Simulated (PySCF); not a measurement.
**U-r2SCAN/STO-3G run of C2H (SMILES [C]#C)**

What is the energy change on altering one bond length of C2H at U-r2SCAN/STO-3G? The job is set up through a Python script.

The results are computed with PySCF 2.14.0.

20 further runs of the same task are left out: 6 that didn't finish, 14 set aside as unsound or not needed.

## (1) The system as given

C2H: 3 atoms, total charge 0, spin state doublet. As SMILES, `[C]#C`. The coordinates come from a PBE0-D4/def2-TZVP relaxation.

Bond lengths: C1–C2 1.200 Å, C2–H3 1.066 Å. Angles: C1–C2–H3 179.9°.

## (2) A single-point energy at U-r2SCAN/STO-3G

run.py

```python
from pyscf import gto, dft

system = gto.M(
    atom=[
    ('C', (0.615300, 0.875800, 0.435300)),
    ('C', (-0.023900, -0.034000, -0.016400)),
    ('H', (-0.591400, -0.841800, -0.418800)),
],
    verbose=4,
    spin=1,
    basis='sto-3g',
    max_memory=1860,
)

ks = dft.UKS(system)
ks.xc = 'r2scan'
ks.grids.level = 5
ks.conv_tol = 1e-10
ks.kernel()
if not ks.converged:
    ks = ks.newton().run(ks.mo_coeff, ks.mo_occ)

e_final = ks.e_tot
print('Final energy', e_final)
```

Command:

```sh
$ OMP_NUM_THREADS=1 python run.py
```

Log:

```text
PySCF version 2.14.0

[INPUT] num. atoms = 3
[INPUT] num. electrons = 13
[INPUT] charge = 0
[INPUT] spin (= nelec alpha-beta = 2S) = 1
[INPUT] symmetry False subgroup None
[INPUT] Mole.unit = angstrom
[INPUT] Symbol           X                Y                Z      unit          X                Y                Z       unit  Magmom
[INPUT]  1 C      0.615300000000   0.875800000000   0.435300000000 AA    1.162748484445   1.655022139894   0.822597782023 Bohr   0.0
[INPUT]  2 C     -0.023900000000  -0.034000000000  -0.016400000000 AA   -0.045164454377  -0.064250688235  -0.030991508443 Bohr   0.0
[INPUT]  3 H     -0.591400000000  -0.841800000000  -0.418800000000 AA   -1.117584030068  -1.590771451659  -0.791417300968 Bohr   0.0

nuclear repulsion = 20.2527146721857
number of shells = 7
number of NR pGTOs = 33
number of NR cGTOs = 11
basis = sto-3g
ecp = {}

[... 37 lines left out ...]
WARN: HOMO -0.252927195622005 >= LUMO -0.252927195622006
[... 42 lines left out ...]
converged SCF energy = -75.5996443092188  <S^2> = 0.80266807  2S+1 = 2.0519923
Final energy -75.59964430921885
```

Wall time 3.3 s (1 thread of Arm Neoverse V1, shared host); peak memory 0.17 GiB.

## (3) The distorted shape

input.py

```python
from pyscf import gto, dft

system = gto.Mole()
system.atom = '''
C      1.765858     2.513438     1.248359
C     -0.023900    -0.034000    -0.016400
H     -0.591400    -0.841800    -0.418800
'''
system.max_memory = 1860
system.basis = 'sto-3g'
system.spin = 1
system.verbose = 3
system.build()

myscf = dft.UKS(system)
myscf.xc = 'r2scan'
myscf.conv_tol = 1e-10
myscf.grids.level = 5
myscf.kernel()
if not myscf.converged:
    myscf = myscf.newton().run(myscf.mo_coeff, myscf.mo_occ)

e_tot = myscf.e_tot
print('E = %.10f Eh' % e_tot)
```

Command:

```sh
$ OMP_NUM_THREADS=1 python input.py
```

Log:

```text
WARN: HOMO -0.0809641215760303 >= LUMO -0.08096412157603

WARN: HOMO 0.0138355151946227 >= LUMO 0.0139971611503926

converged SCF energy = -75.2726197423974  <S^2> = 2.7278794  2S+1 = 3.4513067
E = -75.2726197424 Eh
```

It took 8.7 s on 1 thread of Arm Neoverse V1, shared host; peak memory 0.17 GiB.

## (4) Results

Level: U-r2SCAN/STO-3G.

| quantity | value |
| --- | --- |
| first shape: total energy | -75.59964 Eh |
| first shape: dipole moment | 0.30 D |
| first shape: HOMO energy (highest over α and β) | -5.36 eV |
| first shape: LUMO energy (lowest over α and β) | -2.61 eV |
| first shape: ⟨S²⟩ | 0.803 |
| distorted shape: total energy | -75.27262 Eh |
| distorted shape: dipole moment | 0.07 D |
| distorted shape: HOMO energy (highest over α and β) | -2.75 eV |
| distorted shape: LUMO energy (lowest over α and β) | -1.21 eV |
| distorted shape: ⟨S²⟩ | 2.728 |
| energy change with the C1–C2 bond stretched from 1.200 to 3.360 Å | 8.899 eV |

**Reading.** With the C1–C2 bond stretched from 1.200 to 3.360 Å the energy rises by 8.90 eV (205 kcal/mol). The first shape isn't relaxed at this level, so the change isn't measured from a minimum. The minimal basis adds a large error of its own. ⟨S²⟩ (distorted shape) is 2.73 where a pure doublet has 0.75: the reference is spin-contaminated.
